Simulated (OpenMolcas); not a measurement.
**triplet HCl at 4 levels**

Aim: a comparison of 4 runs (UB3LYP/3-21G, UPBE/3-21G, UPBE0/3-21G, USVWN5/3-21G) of triplet HCl. 

The calculation is run with OpenMolcas 26.06.

**1. The molecule**

The species is HCl (2 atoms), meant as a triplet with charge 0. SMILES of the parent species: `Cl`. The coordinates come from a PBE0-D4/def2-TZVP relaxation. That shape belongs to the parent species and isn't relaxed for this state.

Bond lengths: Cl1–H2 1.279 Å.

**2. A single-point energy at UB3LYP/3-21G (run 1)**

File mol.xyz:

```xyz
2

Cl     0.546000    -0.178500     0.280800
H     -0.546000     0.178500    -0.280800
```

File mol.input:

```
* ClH Kohn-Sham DFT

&gateway
  baslib = $CurrDir
  coord = mol.xyz
  basis = 3-21G
  group = NoSym

&seward
  gridinput
  Grid=UltraFine
  End of Grid

&scf
  uhf
  spin = 3
  ksdft = B3LYP
  thresholds = 1e-10 1e-07 1e-07 1e-05
  prorbitals = 1 1
```

The basis set 3-21G is read from a file made from the Basis Set Exchange's data (not shown).

Run with:

```console
export MOLCAS_MEM=1860
pymolcas mol.input > mol.log
```

Log:

```text
--- Start Module: gateway ---
[...]
--- Stop Module: gateway /rc=_RC_ALL_IS_WELL_ ---
--- Start Module: seward ---
[...]
      Basis functions           15
--- Stop Module: seward /rc=_RC_ALL_IS_WELL_ ---
--- Start Module: scf ---
[...]
       Convergence after 196 Iterations
[...]
::    Total KS-DFT energy                            -458.2951324024
[...]
      Total spin, S                                     1.0001592748
[...]
      Total electronic charge=   18.000000
      Total            charge=   -0.000000
[...]
      Dipole Moment (debye):
      Origin of the operator (angstrom)=    0.5154   -0.1685    0.2651
                   X=  1.2439E+00               Y= -4.0667E-01               Z=  6.3974E-01           Total=  1.4567E+00
      Quadrupole Moment (debye*angstrom):
[...]
--- Stop Module: scf /rc=_RC_ALL_IS_WELL_ ---
[...]
```

It took 37 s on 1 thread of Arm Neoverse V1, shared host; peak memory 0.37 GiB.

**3. A single-point energy at UPBE/3-21G (run 2)**

mol.xyz is that of step 2.

File mol.inp:

```
&GATEWAY
BasLib = $CurrDir
Coord = mol.xyz
Basis = 3-21G
Group = NoSym
&SEWARD
GridInput
Grid=UltraFine
End of Grid
&SCF
UHF
Spin = 3
KSDFT = PBE
Thresholds = 1e-10 1e-07 1e-07 1e-05
PrOrbitals = 1 1
```

The basis set 3-21G is read from a file made from the Basis Set Exchange's data (not shown).

Run with:

```console
export MOLCAS_MEM=1860
pymolcas mol.inp > mol.log
```

Log:

```text
--- Start Module: gateway ---
[...]
--- Stop Module: gateway /rc=_RC_ALL_IS_WELL_ ---
--- Start Module: seward ---
[...]
      Basis functions           15
--- Stop Module: seward /rc=_RC_ALL_IS_WELL_ ---
--- Start Module: scf ---
[...]
       Convergence after 163 Iterations
[...]
::    Total KS-DFT energy                            -458.0803021903
[...]
      Total spin, S                                     1.0000787981
[...]
      Total electronic charge=   18.000000
      Total            charge=   -0.000000
[...]
      Dipole Moment (debye):
      Origin of the operator (angstrom)=    0.5154   -0.1685    0.2651
                   X=  1.2467E+00               Y= -4.0758E-01               Z=  6.4117E-01           Total=  1.4600E+00
      Quadrupole Moment (debye*angstrom):
[...]
--- Stop Module: scf /rc=_RC_ALL_IS_WELL_ ---
[...]
```

Wall time 29 s (1 thread of Arm Neoverse V1, shared host); peak memory 0.37 GiB.

**4. A single-point energy at UPBE0/3-21G (run 3)**

mol.xyz is that of step 3.

File mol.inp:

```
>>> EXPORT MOLCAS_PRINT=2

&GATEWAY
 BasLib=$CurrDir
 Coord=mol.xyz
 Basis=3-21G
 Group=NoSym

&SEWARD
 GridInput
 Grid=UltraFine
 End of Grid

&SCF
 UHF
 Spin=3
 KSDFT=PBE0
 Thresholds=1e-10 1e-07 1e-07 1e-05
 PrOrbitals=1 1
```

The basis set 3-21G is read from a file made from the Basis Set Exchange's data (not shown).

Run with:

```console
export MOLCAS_MEM=1860
pymolcas mol.inp > mol.log
```

Log:

```text
--- Start Module: gateway ---
[...]
--- Stop Module: gateway /rc=_RC_ALL_IS_WELL_ ---
--- Start Module: seward ---
[...]
      Basis functions           15
--- Stop Module: seward /rc=_RC_ALL_IS_WELL_ ---
--- Start Module: scf ---
[...]
       Convergence after  20 Iterations
[...]
::    Total KS-DFT energy                            -458.1265934474
[...]
      Total spin, S                                     1.0001210885
[...]
      Total electronic charge=   18.000000
      Total            charge=   -0.000000
[...]
      Dipole Moment (debye):
      Origin of the operator (angstrom)=    0.5154   -0.1685    0.2651
                   X=  1.2352E+00               Y= -4.0382E-01               Z=  6.3526E-01           Total=  1.4465E+00
      Quadrupole Moment (debye*angstrom):
[...]
--- Stop Module: scf /rc=_RC_ALL_IS_WELL_ ---
[...]
```

Wall time 4.8 s (1 thread of Arm Neoverse V1, shared host); peak memory 0.37 GiB.

**5. The energy at USVWN5/3-21G (run 4)**

mol.xyz is that of step 4.

File mol.inp:

```
>>> EXPORT MOLCAS_PRINT=2

&GATEWAY
 BasLib = $CurrDir
 Coord = mol.xyz
 Basis = 3-21G
 Group = NoSym

&SEWARD
 GridInput
 Grid=UltraFine
 End of Grid

&SCF
 UHF
 Spin = 3
 KSDFT = SVWN5
 Thresholds = 1e-10 1e-07 1e-07 1e-05
 PrOrbitals = 1 1
```

The basis set 3-21G is read from a file made from the Basis Set Exchange's data (not shown).

Run with:

```console
export MOLCAS_MEM=1860
pymolcas mol.inp > mol.log
```

Log:

```text
--- Start Module: gateway ---
[...]
--- Stop Module: gateway /rc=_RC_ALL_IS_WELL_ ---
--- Start Module: seward ---
[...]
      Basis functions           15
--- Stop Module: seward /rc=_RC_ALL_IS_WELL_ ---
--- Start Module: scf ---
[...]
       Convergence after  28 Iterations
[...]
::    Total KS-DFT energy                            -456.7674617517
[...]
      Total spin, S                                     1.0000779407
[...]
      Total electronic charge=   18.000000
      Total            charge=   -0.000000
[...]
      Dipole Moment (debye):
      Origin of the operator (angstrom)=    0.5154   -0.1685    0.2651
                   X=  1.2558E+00               Y= -4.1054E-01               Z=  6.4583E-01           Total=  1.4706E+00
      Quadrupole Moment (debye*angstrom):
[...]
--- Stop Module: scf /rc=_RC_ALL_IS_WELL_ ---
[...]
```

Wall time 4.8 s (1 thread of Arm Neoverse V1, shared host); peak memory 0.37 GiB.

**6. The series**

```tsv
run	level	energy (Eh)	dipole moment (D)	HOMO energy (eV)	⟨S²⟩	wall time
1	UB3LYP/3-21G	-458.295132	1.46	-1.35	2.000	37 s
2	UPBE/3-21G	-458.080302	1.46	-0.35	2.000	29 s
3	UPBE0/3-21G	-458.126593	1.45	-1.69	2.000	4.8 s
4	USVWN5/3-21G	-456.767462	1.47	-0.24	2.000	4.8 s
```

**7. Outcome**

```
                                 quantity          value
                      run 4: total energy  -456.76746 Eh
                     run 4: dipole moment         1.47 D
run 4: HOMO energy (highest over α and β)       -0.24 eV
                              run 4: ⟨S²⟩          2.000
```

**Reading.** The dipole moment (its size) runs from 1.45 D (UPBE0/3-21G) to 1.47 D (USVWN5/3-21G). Totals of different functionals can't be ranked against each other. All runs together took 75 s, the longest 37 s.
